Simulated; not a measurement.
Chalcopyrite CdSnP₂ was calculated with RPBE (PAW).

Numerical settings: plane-wave cutoff 520 eV, 8×8×8 k mesh, Fermi–Dirac smearing 0.01 eV, scalar-relativistic PAW data made under PBE.

Shape and atoms are relaxed at each volume.

Pressure at four volumes; x = ln(V/27.023 Å³). One pressure is withheld.

```tsv
V (Å³/atom)	x	P (GPa)
25.942	-0.0408	?
26.482	-0.0202	1.10
27.023	0.0000	0.00
28.103	0.0392	-1.84
```

Pass a parabola P(x) through the three rows shown, estimate the bulk modulus and its pressure derivative near zero pressure, and predict the withheld pressure.

Slopes between the rows: (0.00 − (1.10))/(0.0000 − (-0.0202)) = -54.46 and (-1.84 − (0.00))/(0.0392 − (0.0000)) = -46.94 GPa. Their difference over the span 0.0594 is c = 7.52/0.0594 = 126.6 GPa, so P(x) = 1.10 + (-54.46)(x − (-0.0202)) + 126.6 (x − (-0.0202))(x − (0.0000)). At the middle row B = −dP/dx = −[-54.46 + 126.6 × 0.0202] = 51.9 GPa, and B′ = dB/dP = 2c/B = 4.9. At x = -0.0408 the parabola gives 2.33 GPa; the run gives 2.32 GPa. The Birch–Murnaghan fit to the energies at all volumes has B0 = 51.5 GPa and B′ = 4.8.

Note: the relaxation could not lower the start's symmetry, so the cell can be a saddle point above a distorted one; the bulk modulus comes from volumes at which shape and atoms were relaxed.

Spin–orbit coupling is not included.
